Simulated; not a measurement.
The input, for the program:

```yaml
crystal:
  periodic: [false, false, false]
  atoms:
    - {symbol: B, position_ang: [0.619732, 1.072784, -1.923856]}
    - {symbol: H, position_ang: [0.619732, 1.072784, -1.973856]}
    - {symbol: H, position_ang: [1.212890, -0.000095, 2.046957]}
    - {symbol: H, position_ang: [0.619567, -1.072876, -1.973858]}
basis:
  gaussian: {orbitals: def2-SVP, fitting: {mean_field: def2-universal-jkfit}}
magnetization: {spin_polarized: true, initial_magnetization: 2}
correlation: {method: ccsdt_q, electrons: outside_noble_gas}
output: {forces: true}
```

```sh
$ dft run in.yaml --threads 1 --pin off --events-out ev --progress --plain --max-ram 2393MiB
```

Question: What does the program do with this input?

Answer: Converged. The input was made wrong on purpose (atoms on top of each other), so the run isn't a sound calculation of what was asked.
```
129 factors; integrals over basis functions are off by at most 6.8e-1 eV
mean field evaluation 1: about 431.8168 eV, gradient 1.0e1 eV
mean field evaluation 2: about 431.3755 eV, gradient 2.3e0 eV
mean field evaluation 4: about 431.3040 eV, gradient 3.8e-1 eV
mean field evaluation 8: about 431.3049 eV, gradient 4.2e-2 eV
mean field evaluation 16: about 430.6945 eV, gradient 1.1e1 eV
mean field evaluation 32: about 431.3755 eV, gradient 2.3e0 eV
mean field evaluation 64: about 429.7993 eV, gradient 3.9e0 eV
mean field evaluation 96: about 429.6232 eV, gradient 2.5e-1 eV
mean field evaluation 128: about 429.7471 eV, gradient 9.5e-2 eV
mean field evaluation 160: about 429.7827 eV, gradient 2.1e-2 eV
...
cycle   5  -2.51993081 eV  change   -2.9e-7 eV  update   3.7e-7
cycle   6  -2.51993093 eV  change   -1.2e-7 eV  update   4.3e-7
cycle   7  -2.51993096 eV  change   -3.0e-8 eV  update   2.2e-7
cycle   8  -2.51993095 eV  change    6.1e-9 eV  update   1.4e-7
cycle   9  -2.51993090 eV  change    5.2e-8 eV  update   1.3e-7
cycle  10  -2.51993080 eV  change    1.0e-7 eV  update   1.2e-7
cycle  11  -2.51993070 eV  change    9.3e-8 eV  update   1.1e-7
cycle  12  -2.51993064 eV  change    6.2e-8 eV  update   9.1e-8
cycle  13  -2.51993060 eV  change    3.8e-8 eV  update   6.9e-8
cycle  14  -2.51993055 eV  change    5.2e-8 eV  update   5.1e-8
perturbative correction -0.00567757 eV, -0.0002086470 hartree
the calculation of the forces begins
Total energy: 427.08200815 eV, 15.6949743128 hartree
Atom 0 at     0.619732     1.072784    -1.923856 Å, force    -0.004700    -3.357521 27882.013667 eV/Å
Atom 1 at     0.619732     1.072784    -1.973856 Å, force     0.006270     1.713579 -27882.080225 eV/Å
Atom 2 at     1.212890    -0.000095     2.046957 Å, force    -0.001466     0.003485    -0.010308 eV/Å
Atom 3 at     0.619567    -1.072876    -1.973858 Å, force    -0.000104     1.640457     0.076866 eV/Å
Dipole moment:     0.000115     0.034316    -0.000170 e Å
```

Cost: the CCSDT(Q)/def2-SVP run behind this (4 atoms in its input) took 32 s of wall time on one thread of Arm Neoverse V2. The host was shared with other jobs. The program was a development build.
